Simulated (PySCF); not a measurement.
Symmetry of computed structures. Level of theory: PBE0-D3(BJ)/def2-SVP geometry optimisation, gas phase, def2 core potentials past Kr (PySCF 2.14.0). The symmetry is that of the one conformer found, every atom within 0.08 Å of its image; none is proved a minimum here. Atoms past krypton carry def2 core potentials. The geometries of the anions come from a basis without diffuse functions.

(1) `[I][Be][I]`: symmetry, top, dipole?

(2) Au(NCMe)Br, `CC#[N]->[Au][Br]`: symmetry, top, dipole?

(3) Point group, rotor type and polarity of `[OH:1][SiH2:2][O:3][GeH3:4]` with H–O1–Si2–O3 180°, O1–Si2–O3–Ge4 0°, H–Ge4–O3–Si2 60° (nearest H)?

(4) What symmetry has `[CH3:1][CH2:2][PH+:3]1[CH:4]=[CH:5]1` (charge +1) with C1–C2–P3–C4 -26°?

(5) Point group, rotor type and polarity of `[CH3:1][S:2][c:3]1[cH:4][cH:5][cH:6][n:7]1[CH3:8]` with C1–S2–C3–C4 1°, H–C1–S2–C3 -61° (nearest H), H–C8–N7–C6 0° (nearest H)?

(6) What symmetry has `F` (HF)?

(7) Point group, rotor type and polarity of `[CH3:1][Se:2][C:3](=[O:4])/[CH:5]=[CH:6]\[CH:7]=[CH:8]\[O-:9]` (charge -1) with C1–Se2–C3–O4 0°, Se2–C3–C5–C6 180°, C5–C6–C7–C8 180°, H–C1–Se2–C3 0° (nearest H)?

(8) Point group, rotor type and polarity of `[CH3:1][CH:2]([CH3:3])[c:4]1[cH:5][s:6][cH:7][n:8]1` with C1–C2–C4–C5 -118°?

Results:

(1) D∞h; linear; symmetry number 2; dipole forbidden by symmetry (computed 0.00 D).

(2) C3v; prolate symmetric top; symmetry number 3; 6 operations, which sort the 8 atoms into 6 sets; dipole 10.66 D, along the axis; A, B, C = 156224, 537.2, 537.2 MHz.

(3) Cs; near-prolate asymmetric top; symmetry number 1; 2 operations, which sort the 10 atoms into 8 sets; dipole 1.49 D, in the ab plane, which is the mirror; heavy atoms equivalent by symmetry: none.

(4) Cs; asymmetric top; symmetry number 1; 2 operations, which sort the 13 atoms into 9 sets; dipole about the centre of mass 1.19 D, in the ab plane, which is the mirror; heavy atoms equivalent by symmetry: C4/C5.

(5) Cs; asymmetric top; symmetry number 1; 2 operations, which sort the 17 atoms into 15 sets; dipole 0.91 D, in the ab plane, which is the mirror; A, B, C = 3001, 1455, 992.5 MHz.

(6) C∞v; linear; symmetry number 1; dipole 1.86 D, along the axis.

(7) Cs; near-prolate asymmetric top; symmetry number 1; 2 operations, which sort the 16 atoms into 15 sets; dipole about the centre of mass 8.66 D, in the ab plane, which is the mirror; A, B, C = 4295, 375.0, 345.6 MHz; heavy atoms equivalent by symmetry: none.

(8) Cs; near-prolate asymmetric top; symmetry number 1; 2 operations, which sort the 17 atoms into 13 sets; dipole 1.13 D, in the ab plane, which is the mirror; A, B, C = 4022, 1059, 1023 MHz.

Cost: 8 timed runs behind this (PBE0-D3(BJ)/def2-SVP geometry optimisation; inputs of 2 to 17 atoms) took 0.9 s to 2.9 min of wall time each (median 44 s), on one thread of various Arm Neoverse processors (where recorded). Some hosts were shared with other jobs.
